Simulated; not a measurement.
Results of LC-ωPBE (plane waves, PAW) for fcc Ca.

The run printed, among other lines:

```
WARN output.stress: scf.exx.energy_threshold = 1e-6 eV is looser than the 1e-8 eV advised for a stress under a hybrid functional (1e-8 eV for each atom of the …
Crystal: 1 atoms, lattice volume = 43.893 Å³
Basis set: ecut = 460 eV, 941 PW (Γ), exchange–correlation on 60×60×60 points (8 copies of the dense FFT grid, shifted against one another)
Bands: 9, of which v1, the nominal top of the filled ones, is band 5 counted from 1 (4 counted from 0)
Symmetry: 48 space group operations
Space group: Fm-3m (ITA 225), of the structure as read, at distance tolerance 3.5e-5 Å
k-points: 47 of 1000
SCF iter   1: F=—  HF=-1816.863228 eV  |F-HF|=—  |Δ(HF+E_count)|=         —  Δρ=9.38e-4  dr2=5.14e-4
SCF iter   2: F=—  HF=-1816.863507 eV  |F-HF|=—  |Δ(HF+E_count)|=   2.79e-4  Δρ=6.08e-4  dr2=2.60e-4
  ...
SCF 1 converged in 8 iterations: F = -1816.863528 eV  dr2 = 1.14e-13
Crystal: 1 atoms, lattice volume = 43.893 Å³
Initial density: handed on by an earlier stage of this run
Functional: x = pbe(κ = 0.804, μ = 0.2195149727645171) + 1 (exact − pbe) at long range (ω = 0.7558904498503081 Å⁻¹), c = pbe(β = 0.06672455060314922)
SCF 2 converged in 7 iterations: F = -1818.170802 eV  dr2 = 3.13e-12
Crystal: 1 atoms, lattice volume = 43.893 Å³
SCF 3 converged in 6 iterations: F = -1818.256078 eV  dr2 = 3.41e-11
Crystal: 1 atoms, lattice volume = 43.893 Å³
SCF 4 converged in 6 iterations: F = -1818.276535 eV  dr2 = 2.73e-11
Crystal: 1 atoms, lattice volume = 43.893 Å³
SCF 5 converged in 5 iterations: F = -1818.283491 eV  dr2 = 4.28e-11
Crystal: 1 atoms, lattice volume = 43.893 Å³
SCF 6 converged in 5 iterations: F = -1818.286122 eV  dr2 = 7.77e-11
Crystal: 1 atoms, lattice volume = 43.893 Å³
SCF 7 converged in 5 iterations: F = -1818.287181 eV  dr2 = 5.72e-11
Crystal: 1 atoms, lattice volume = 43.893 Å³
Crystal: 1 atoms, lattice volume = 43.893 Å³
SCF 9 converged in 10 iterations: F = -1818.287967 eV  dr2 = 2.86e-11
Crystal: 1 atoms, lattice volume = 43.893 Å³
SCF iter   1: F=—  HF=-1818.287968 eV  |F-HF|=—  |Δ(HF+E_count)|=         —  Δρ=2.90e-7  dr2=1.07e-10
SCF iter   2: F=-1818.287968 eV  HF=-1818.287968 eV  |F-HF|=1.41e-11  |Δ(HF+E_count)|=  4.68e-10  Δρ=1.72e-7  dr2=2.91e-11
SCF 10 converged in 2 iterations: F = -1818.287968 eV  dr2 = 2.91e-11
Free energy (F): -1818.287968 eV
Internal energy: -1818.286422 eV  (E = F + TS)
E sigma→0 (E₀):  -1818.287195 eV
Fermi energy:    4.596765 eV
--- Stress (GPa, compression-positive) ---
        0.000008      -0.000000       0.000000
       -0.000000       0.000008       0.000000
        0.000000      -0.000000       0.000008
  P = ⅓ Tr σ = 0.0000 GPa (0.000 kbar)
```

Q: Write an input file that could have produced this run (the log leaves some choices open).

A: One answer among several that fit: 
Input:
```yaml
crystal:
  lattice:
    - [0.0, 2.7997561472, 2.7997561472]
    - [2.7997561472, 0.0, 2.7997561472]
    - [2.7997561472, 2.7997561472, 0.0]
  atoms:
    - { symbol: Ca, position: [0.0, 0.0, 0.0] }
basis:
  ecutwfc: 460
  ecutrho_ratio: 4
  xc_grid: 2
kpoints:
  mp_grid: { grid: [10, 10, 10] }
hamiltonian:
  xc: lc_wpbe
  dispersion: none
  pseudopotentials: { kind: paw }
scf:
  occupations: { method: fermi_dirac, width: 0.05 }
  convergence: { dr2_threshold: 0.0000000001 }
output:
  forces: false
  stress: true
  eigenvalues: true
```

The PAW data were made under PBE.

Note: the run warned that the count of filled bands differs between k points.
